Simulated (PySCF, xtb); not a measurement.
trifluoromethane (CHF₃), SMILES FC(F)F.

Harmonic wavenumbers (cm⁻¹) from GFN2-xTB (xtb) at its own minimum, in rising order: 450, 450, 618, 1055, 1089, 1089, 1244, 1244, 2896.

What does PySCF 2.14.0 with PBE0-D3(BJ)/def2-TZVP give at its own minimum? (Estimate from the structure and the level; the computed values follow.)

510, 510, 707, 1159, 1181, 1181, 1397, 1397, 3131. Paired by order, the mean absolute difference is 115 cm⁻¹ and the zero-point energies are 14.5 and 16.0 kcal/mol.
